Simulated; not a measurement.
# BH (SMILES [BH]) at SVWN5/pc-2 (exact exchange 0.5)

What is the energy change on altering one bond length of BH at SVWN5/pc-2 (exact exchange 0.5)? 

The calculation is run with an electronic-structure code.

## Step 1: Starting point

BH has 2 atoms, charge 0, and is taken as a singlet. As SMILES, `[BH]`. Geometry: the measured bond length.

Bond lengths: B1–H2 1.232 Å.

## Step 2: Energy and gradient at SVWN5/pc-2 (exact exchange 0.5)

Contents of job.yaml:

```yaml
crystal:
  periodic: [false, false, false]
  atoms:
    - {symbol: B, position_ang: [0.000000, 0.000000, 0.000000]}
    - {symbol: H, position_ang: [0.000000, 0.000000, 1.232400]}
basis:
  gaussian:
    orbitals: pc-2.json
total_charge: 0
hamiltonian:
  xc: {name: SVWN5, exx: 0.5}
accuracy: high
output: {forces: true}
```

The basis set pc-2 is read from a file made from the Basis Set Exchange's data (not shown).

The run is started by

```
$ dft run job.yaml --threads 1 --pin off --max-ram 2610MiB --events-out events.jsonl --progress --plain --runs-dir runs
```

The program printed:

```text
Warning: RAYON_NUM_THREADS=1 ignored (pool sized by the plan → 1); use --threads N
Functional definition: unnamed
  parameter a_1 = 0.5
  exchange = (1 - a_1)*slater_x + a_1*exact_x
  correlation = vwn5_c
584 factors; integrals over basis functions are off by at most 3.1e-9 eV
mean field evaluation 1: about -686.2831 eV, gradient 5.9e0 eV
mean field evaluation 2: about -686.4243 eV, gradient 8.4e-1 eV
mean field evaluation 4: about -686.4232 eV, gradient 2.0e-1 eV
mean field evaluation 8: about -686.4234 eV, gradient 7.0e-4 eV
mean field evaluation 16: about -686.4234 eV, gradient 4.0e-9 eV
mean field -686.42344794 eV, -25.2255964371 hartree, gradient 4.0e-9 eV, S^2 0.000000; 0 other end points of the search recorded, 0 dependent functions left out
the calculation of the forces begins
reference -686.42344977 eV, -25.2255965044 hartree; 3, 3 occupied and 41, 41 virtual orbitals, 584 factors
Total energy: -686.42344977 eV, -25.2255965044 hartree
Atom 0 at     0.000000     0.000000     0.000000 Å, force    -0.000000    -0.000000     0.142728 eV/Å
Atom 1 at     0.000000     0.000000     1.232400 Å, force     0.000000     0.000000    -0.142728 eV/Å
Dipole moment:     0.000000     0.000000     0.343056 e Å
```

It took 0.44 s on 1 thread of Arm Neoverse V2, shared host.

## Step 3: The distorted shape, same level

Contents of job.yaml:

```yaml
crystal:
  periodic: [false, false, false]
  atoms:
    - {symbol: B, position_ang: [0.023308, -0.013411, 0.027638]}
    - {symbol: H, position_ang: [-0.026535, 0.018576, 1.207508]}
basis:
  gaussian:
    orbitals: pc-2.json
total_charge: 0
hamiltonian:
  xc: {name: SVWN5, exx: 0.5}
accuracy: high
output: {forces: true}
```

The basis set pc-2 is read from a file made from the Basis Set Exchange's data (not shown).

The run is started by

```
$ dft run job.yaml --threads 1 --pin off --max-ram 2610MiB --events-out events.jsonl --progress --plain --runs-dir runs
```

The program printed (excerpt; [...] marks lines left out):

```text
Warning: RAYON_NUM_THREADS=1 ignored (pool sized by the plan → 1); use --threads N
[... 1 set-up line as earlier in the session ...]
[...]
587 factors; integrals over basis functions are off by at most 3.0e-9 eV
[...]
mean field -686.40314688 eV, -25.2248503870 hartree, gradient 4.6e-8 eV, S^2 0.000000; 0 other end points of the search recorded, 0 dependent functions left out
[...]
reference -686.40314870 eV, -25.2248504541 hartree; 3, 3 occupied and 41, 41 virtual orbitals, 587 factors
Total energy: -686.40314870 eV, -25.2248504541 hartree
Atom 0 at     0.023308    -0.013411     0.027638 Å, force     0.041607    -0.026701    -0.984900 eV/Å
Atom 1 at    -0.026535     0.018576     1.207508 Å, force    -0.041607     0.026701     0.984900 eV/Å
Dipole moment:    -0.015765     0.010117     0.373187 e Å
```

Wall time 0.44 s (1 thread of Arm Neoverse V2, shared host).

## Step 4: Summary of results

At SVWN5/pc-2 (exact exchange 0.5):

| quantity | value |
| --- | --- |
| first shape: total energy | -25.22560 Eh |
| first shape: dipole moment | 1.65 D |
| first shape: largest force on an atom | 0.143 eV/Å |
| distorted shape: total energy | -25.22485 Eh |
| distorted shape: dipole moment | 1.79 D |
| distorted shape: largest force on an atom | 0.986 eV/Å |
| energy change with the B1–H2 bond shortened from 1.232 to 1.181 Å | 0.020 eV |

In words: With the B1–H2 bond shortened from 1.232 to 1.181 Å the energy rises by 0.02 eV (2.0 kJ/mol). The first shape isn't relaxed at this level, so the change isn't measured from a minimum.
